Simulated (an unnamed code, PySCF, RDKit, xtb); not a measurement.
**Solving [H2PO2]+, step by step**

Given the formula [H2PO2]+ (charge +1) and nothing else, which arrangement of the atoms is the most stable in the gas at 400 K, and what are its properties?

Plan: many cheap relaxations first (GFN2-xTB), then density-functional screening, relaxation at B3LYP-D4/def2-TZVP, vibrations and a final energy. The numbers are computed, not measured.

7 further runs of the same task are left out: 7 set aside as unsound or not needed.

### 1 Drawing up candidates

A program enumerates the bonding patterns with one Lewis structure each (two rings at most, one unusual centre or charged pair), with their diastereomers. O–O, O–halogen and N–halogen bonds and N–N–N chains are not drawn. That gives 4 candidates.

```
label      SMILES     spin
 c310  O=[P@@H+]O  singlet
 c333   O=[P@H+]O  singlet
 c635   O=P[OH2+]  singlet
 c717    OP=[OH+]  singlet
```

Candidates are built by distance geometry, with a force field where one applies, in up to four conformers (letters a to d). 12 starts with atoms placed at random are added, to find patterns that the rules miss.

Q: Predict the outcome of this search (final energies at CCSD(T)/def2-TZVPP).

| quantity | value |
| --- | --- |
| lowest structure found | OP=[OH+], singlet, Cs |
| next finalist | O=P[OH2+], singlet, 16.7 kcal/mol higher in G |
| share at equilibrium, among the finalists | 100.0 % |
| harmonic wavenumbers, lowest and highest (B3LYP-D4/def2-TZVP) | 392 and 3681 cm⁻¹ |
| rotational constants, same geometry | 1.018, 0.3159, 0.2411 cm⁻¹ |
| HOMO energy (PBE0/def2-TZVPD) | -16.29 eV |
| LUMO energy (PBE0/def2-TZVPD) | -9.31 eV |
| HOMO–LUMO gap (PBE0/def2-TZVPD) | 6.99 eV |
| lowest excitation (TD-CAM-B3LYP/def2-SVPD) | 5.66 eV (f = 0.035) |
| strongest of the states computed, same level | 9.70 eV (f = 0.246) |
| lowest triplet excitation, same level, Tamm-Dancoff | 3.83 eV |
| vertical ionisation energy | 19.01 eV |
| vertical recombination energy (electron added) | 6.84 eV |
| vertical triplet less singlet | +3.76 eV |

The lowest structure found is `OP=[OH+]`. The margin of 16.7 kcal/mol over the next finalist is beyond the usual error of the last level; it says nothing of structures that weren't ranked. GFN2-xTB, HF/STO-3G, r2SCAN-D4/def2-SVP, B3LYP-D4/def2-TZVP, HF/def2-TZVPP and MP2/def2-TZVPP already put its bonding pattern lowest among the structures in one piece. Lowest found is not proven lowest: the search is finite, and each finalist counts with one conformer.

One program was a development build of the unnamed code.
